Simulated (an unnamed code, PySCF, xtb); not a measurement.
Gas-phase reaction in SMILES: FN(F)F + 3 [H][H] (H2) -> 3 F (HF) + N (NH3)
Geometries: B3LYP-D3(BJ)/def2-TZVP minima from the unnamed code. Frequencies are from the unnamed code or PySCF.
Geometry of the first species:
```xyz
4

N     -0.0011     0.0133     0.4825
F      0.0003     1.2327    -0.1591
F      1.0712    -0.6215    -0.1057
F     -1.0707    -0.6215    -0.1104
```

Wanted: energy of full hydrogenation (enthalpy at 298 K, with B3LYP-D3(BJ) rigid-rotor harmonic-oscillator terms), in kcal/mol. Correlated levels leave the core frozen unless marked. No spin-orbit coupling. Non-relativistic. Basis-set limits of correlation are two-point, X^-3; Hartree-Fock from the larger set.

From measured enthalpies of formation at 298 K: -174.8 kcal/mol (FN(F)F -31.6, G2/97 table; [H][H] (H2) 0.0, ATcT 1.112; F (HF) -65.2, ATcT 1.112; N (NH3) -10.9, ATcT 1.112). It holds spin-orbit effects, which the calculations lack, and core correlation, which the frozen-core levels lack. This is an older compilation, not checked against later work.

```
level                                       program  energy of full hydrogenation (kcal/mol)  error against measurement
-----------------------------------  --------------  ---------------------------------------  -------------------------
GFN1-xTB                                        xtb                                   -129.4                       45.4
PBE-D3(BJ)/def2-TZVPD               unnamed + dftd3                                   -152.8                       22.0
TPSS/def2-TZVPD                               PySCF                                   -140.6                       34.2
TPSS-D3(BJ)/def2-TZVPD                PySCF + dftd3                                   -140.3                       34.5
r2SCAN-D3(BJ)/def2-TZVPD            unnamed + dftd3                                   -155.8                       19.0
PBE0-D3(BJ)/def2-TZVPD              unnamed + dftd3                                   -167.1                        7.7
TPSSh-D3(BJ)/def2-TZVPD               PySCF + dftd3                                   -147.8                       27.0
PW6B95-D3(BJ)/def2-TZVPD              PySCF + dftd3                                   -166.6                        8.2
MN15/def2-TZVPD                               PySCF                                   -164.5                       10.3
wB97X-V/def2-TZVPD                          unnamed                                   -162.0                       12.8
B2PLYP-D3(BJ)/def2-TZVPD            unnamed + dftd3                                   -168.8                        6.0
RI-MP2/CBS(aug-cc-pVTZ,aug-cc-pVQZ)         unnamed                                   -186.0                      -11.2
SCS-MP2/aug-cc-pVDZ                         unnamed                                   -181.1                       -6.3
CCSD(T)/6-31G                               unnamed                                   -144.5                       30.3
CCSD(T)/CBS(cc-pVTZ,cc-pVQZ)                unnamed                                   -175.4                       -0.6
```
